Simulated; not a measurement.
The input, for the program:

```yaml
crystal:
  periodic: [false, false, false]
  atoms:
    - {symbol: Al, position_ang: [-0.446094, 0.000000, 0.335027]}
    - {symbol: Al, position_ang: [0.387788, 0.000000, -2.208718]}
    - {symbol: H, position_ang: [0.058306, 0.000000, 1.873691]}
basis:
  gaussian: {orbitals: "6-31G*"}
magnetization: {spin_polarized: false, initial_magnetization: 1}
correlation: {method: sc_nevpt2, electrons: outside_noble_gas, active_space: {window: {electrons: 3, orbitals: 3}, places: [1, 2]}}
```

```sh
$ dft run in.yaml --threads 1 --pin off --events-out ev --progress --plain --max-ram 2393MiB
```

(1) One thing in this input was set wrong on purpose, beside settings that are merely unusual. What is the gravest fault, and what does the program do?

## Answers

(1) Two definitions of the active space. How the run ends: refused.
```
Error: invalid value for `correlation.active_space`: name one of window, places and ras
```

Timing: the run behind this (3 atoms in its input) lasted 0.07 s of wall time on one thread of Intel Xeon at 2.5 GHz. The host was shared, so the time is rough. The program was a development build.
